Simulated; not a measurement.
# BF (singlet): from Hartree-Fock to the top rungs at distance B1–F2 = 2.018 Å, cc-pVDZ

One table from this session's results is given with a row withheld; the runs are named, their logs left out.

Program: an electronic-structure code, Gaussian basis. Level of theory: cc-pVDZ, core rule «outside noble gas», up to 2 orbitals frozen. These are calculated values, not measurements.

Plan: UHF; CCSD(T) on RHF; CCSD(T) on UHF; BCCD(T) on RHF; CISD; CCSDT(Q) on RHF; CCSDT(Q) on UHF; CCSDTQ on RHF; CASSCF and MRCISD+Q, 2 electrons in 2 orbitals; CASSCF and NEVPT2, 2 electrons in 2 orbitals.

32 further runs of the same task are left out: 14 for a known fault of the program, 14 that didn't finish, 4 set aside as unsound or not needed.

### The geometry

The geometry derives from a PBE0/def2-TZVP stationary point (not a proven minimum). One bond is set to the value named and the two fragments are kept rigid.

2 atoms, charge 0, spin multiplicity 1.

Atoms are counted from 1 here; the program's logs count them from 0.

No contacts short enough for the rule that draws bonds.

Set-up of the first run:

in.yaml

```yaml
crystal:
  periodic: [false, false, false]
  atoms:
    - {symbol: B, position_ang: [0.000000, 0.000000, 0.000000]}
    - {symbol: F, position_ang: [0.000000, 0.000000, 2.018000]}
basis:
  gaussian: {orbitals: cc-pVDZ}
magnetization: {spin_polarized: true, initial_magnetization: 0}
hamiltonian: {xc: hf}
output: {orbitals: {seedname: orbitals}}
```

Started as:

```
> dft run in.yaml --threads 1 --pin off --events-out ev --progress --plain --max-ram 2393MiB
```

Steps of the session up to this table: UHF; CCSD(T) on RHF; CCSD(T) on UHF; BCCD(T) on RHF; CISD; CCSDT(Q) on RHF; CCSDT(Q) on UHF; CCSDTQ on RHF; CASSCF and MRCISD+Q, 2 electrons in 2 orbitals; CASSCF and NEVPT2, 2 electrons in 2 orbitals.

One of the session's tables, all rows but one given; the rest of the session is left out.

| method | from RCCSDT(Q) (meV) |
| --- | --- |
| RHF | +7957.9 |
| UHF | +7956.0 |
| RMP2 | +903.9 |
| CISD | +949.3 |
| RCCSD | +373.9 |
| RCCSD(T) | +105.8 |
| BCCD(T) | +97.9 |
| RCCSDT | +71.8 |
| RCCSDT(Q) | 0 |
| RCCSDTQ | +35.7 |
| CASSCF pair | +7071.6 |
| MRCISD pair | +775.0 |
| MRCISD+Q pair | ? |

**Question.** Estimate the row for MRCISD+Q pair.

As computed: from RCCSDT(Q) (meV): +154.0. In the column «from RCCSDT(Q) (meV)» it lies between RCCSD(T) (+105.8) and RCCSD (+373.9).

Among the levels timed on like hardware and quicker than the yardstick, those that no quicker one beats, quickest first: UHF (0.21 s, +7956.0 meV); BCCD(T) (0.27 s, +97.9 meV). Runs this short are mostly start-up, so their order is noise.

Not comparable, so not listed: CCSD(T) on UHF; CCSDT(Q) on UHF; CASSCF and NEVPT2, 2 electrons in 2 orbitals (they don't share determinant, frozen orbitals or solution with the rows shown, or repeat one).

Caveats from the session: Warnings in the runs' records: passed over end.

Run times: 10 timed runs behind this (inputs of 2 atoms) needed 0.21 to 54 s of wall time each (median 0.6 s), on one thread of Intel Xeon Platinum 8488C. Among them: BCCD(T)/cc-pVDZ, 0.27 s; CCSD(T)/cc-pVDZ (2 runs), 0.3 to 1.7 s each; CCSDT(Q)/cc-pVDZ (2 runs), 1.5 to 6.5 s each; CCSDTQ/cc-pVDZ, 54 s. The times give a sense of scale, and aren't a controlled comparison. The hosts were shared, and the program was a development build.
